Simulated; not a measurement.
Input for the program: R-SVWN5/def2-TZVPPD on CH4 (SMILES C) with ghost functions. Files ending in .json are basis or fitting sets from the Basis Set Exchange.

Input:
```yaml
crystal:
  periodic: [false, false, false]
  atoms:
    - {symbol: C, position_ang: [0.00926077, 0.21161244, -0.50701010]}
    - {symbol: H, position_ang: [0.16021854, 0.30764219, -1.58107775]}
    - {symbol: H, position_ang: [0.96679550, 0.02278419, -0.02334585]}
    - {symbol: H, position_ang: [-0.42017760, 1.13605061, -0.12175166]}
    - {symbol: H, position_ang: [-0.66928064, -0.61880942, -0.31363252]}
basis:
  gaussian:
    orbitals: def2-TZVPPD.json
    ghost_atoms:
      - {symbol: C, position_ang: [0.12251632, -0.34976199, 4.41399030]}
      - {symbol: C, position_ang: [-0.14871892, -0.18096305, 3.26044189]}
      - {symbol: H, position_ang: [0.36636887, -0.50001892, 5.43730785]}
      - {symbol: H, position_ang: [-0.38835843, -0.03134955, 2.23588214]}
hamiltonian:
  xc: {name: SVWN5}
scf: {lower_state_search: off}
```

Program output:

```
WARN dft: RAYON_NUM_THREADS=2 ignored (pool sized by the plan → 2); use --threads N
Functional definition: SVWN5
these checks for a lower state are left out or cut short: stability, starts, cluster_reference, orbital_swaps, neighbouring_geometries, increment
integrals: 0.07 GiB planned
826 factors; their error is unknown
mean field: 0.72 GiB planned
mean field evaluation 1: about -1083.4097 eV, gradient 6.1e1 eV
mean field evaluation 2: about -1073.8629 eV, gradient 7.8e1 eV
mean field evaluation 4: about -1091.6786 eV, gradient 3.2e-1 eV
mean field evaluation 8: about -1091.6630 eV, gradient 3.8e-3 eV
mean field -1091.66301443 eV, -40.1178758244 hartree, gradient 2.5e-6 eV, S^2 0.000000; 0 other end points of the search recorded, 0 dependent functions left out
reference -1091.66304536 eV, -40.1178769611 hartree; 5, 5 occupied and 208, 208 virtual orbitals, 826 factors
Total energy: -1091.66304536 eV, -40.1178769611 hartree
Checks for a lower state left out: stability, starts, cluster_reference, orbital_swaps, neighbouring_geometries, increment
```

The calculation finished and met its thresholds.

Cost: roughly 1.2 core-seconds.
